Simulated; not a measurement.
Input for the program: R-SVWN5/def2-TZVPPD on CH6Si (SMILES C[SiH3]). Files ending in .json are basis or fitting sets from the Basis Set Exchange.

Input:
```yaml
crystal:
  periodic: [false, false, false]
  atoms:
    - {symbol: C, position_ang: [0.33057049, 0.79650801, 5.06612237]}
    - {symbol: Si, position_ang: [-0.21887585, -0.25298267, 3.61581040]}
    - {symbol: H, position_ang: [0.07533754, 1.84546996, 4.90685883]}
    - {symbol: H, position_ang: [1.41002985, 0.72720566, 5.21038777]}
    - {symbol: H, position_ang: [-0.15584137, 0.46569109, 5.98564966]}
    - {symbol: H, position_ang: [-1.67973427, -0.14914290, 3.39460891]}
    - {symbol: H, position_ang: [0.13869320, -1.67703675, 3.81060264]}
    - {symbol: H, position_ang: [0.45777707, 0.21237477, 2.37253275]}
basis:
  gaussian:
    orbitals: def2-TZVPPD.json
hamiltonian:
  xc: {name: SVWN5}
scf: {lower_state_search: off}
```

Program output:

```
WARN dft: RAYON_NUM_THREADS=2 ignored (pool sized by the plan → 2); use --threads N
Functional definition: SVWN5
these checks for a lower state are left out or cut short: stability, starts, cluster_reference, orbital_swaps, neighbouring_geometries, increment
integrals: 0.07 GiB planned
833 factors; their error is unknown
mean field: 0.67 GiB planned
mean field evaluation 1: about -8961.0368 eV, gradient 6.3e1 eV
mean field evaluation 2: about -8946.9040 eV, gradient 8.7e1 eV
mean field evaluation 4: about -8970.1235 eV, gradient 3.1e0 eV
mean field evaluation 8: about -8970.1245 eV, gradient 6.4e-2 eV
mean field evaluation 16: about -8970.1245 eV, gradient 1.5e-6 eV
mean field -8970.12454164 eV, -329.6459967364 hartree, gradient 1.5e-6 eV, S^2 0.000000; 0 other end points of the search recorded, 0 dependent functions left out
reference -8970.12458079 eV, -329.6459981753 hartree; 13, 13 occupied and 174, 174 virtual orbitals, 833 factors
Total energy: -8970.12458079 eV, -329.6459981753 hartree
Checks for a lower state left out: stability, starts, cluster_reference, orbital_swaps, neighbouring_geometries, increment
```

The calculation finished and met its thresholds.

Cost: very roughly 0.7 core-seconds.
